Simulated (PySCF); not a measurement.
**Structure revision by computed shifts**

A compound C5H9N gives the data below (simulated from a calculation) and was assigned the structure `C=CC/C=N/C`.

13C{1H} NMR (computed): δ 160.7 (CH), 148.2 (CH), 139.1 (CH), 26.9 (CH3), 19.4 (CH3).

1H NMR (400 MHz, computed): δ 7.64 (q, 1H), 6.79 (d, 1H), 6.45 (m, 1H), 2.12 (d, 3H), 1.95 (d, 3H).

Theoretical values (PySCF): σ from GIAO-PBE0/pcSseg-1, geometry: GFN2-xTB. Rapidly exchanging positions averaged, relativity neglected, one conformer, no solvent model.

References, each an isolated molecule treated in the same way: 1H (σ = 31.72 ppm) and 13C (σ = 186.93 ppm) against TMS.

Q: Compare with the shifts computed for the proposed structure, pairing carbons in order of shift.

A: Mapped SMILES: `[CH2:1]=[CH:2][CH2:3]/[CH:4]=[N:5]/[CH3:6]` (H(Xn): hydrogen on atom n).

| atom | computed for proposal | given list | difference |
| --- | --- | --- | --- |
| C4 | 165.7 | 160.7 | +5.0 |
| C2 | 143.6 | 148.2 | -4.6 |
| C1 | 124.7 | 139.1 | -14.4 |
| C6 | 50.9 | 26.9 | +24.0 |
| C3 | 49.4 | 19.4 | +30.0 |

The rms difference is 18.6 ppm and the largest +30.0 ppm at C3 (allylic sp3 CH2). The carbon types in order of shift don't match either: CH, CH, CH2, CH3, CH2 for the proposal against CH, CH, CH, CH3, CH3 in the data. The proposal doesn't fit.

Q: Which isomer fits?

A: `C(=C\C)/N=C/C`.

Carbon types of the structure: 3 × CH, 2 × CH3, which accounts for all hydrogens. δC 160.7: C=N carbon. δC 148.2, 139.1: alkene CH; an sp2 carbon of a C=C bond. δC 26.9: methyl carbon; a saturated carbon with 1 carbon neighbour and no heteroatom attached. δH 6.79, 6.45: hydrogen on an alkene CH; olefinic region.

Other isomers checked: C=CN1CCC1 (rms 50.1 ppm).

The shifts were computed for this structure.

Shifts are as computed. Against solution values, carbons near 30 ppm lie about +3 ppm off and those near 130 ppm about +5 ppm. Of 1211 compounds with measured shifts, 218 miss one by over three times the rms of a fit or turn the order of signals round; such compounds aren't used in these exercises. Multiplicities follow the n + 1 count of equivalent neighbours, as no J values were calculated; m marks all less simple cases, F and P coupling included.

Timing: 3 timed runs behind this (PBE0/pcSseg-1 NMR shielding; inputs of 15 atoms) took 13 to 19 s of wall time each, on one thread of Arm Neoverse V1. The hosts were shared, so the times are rough.
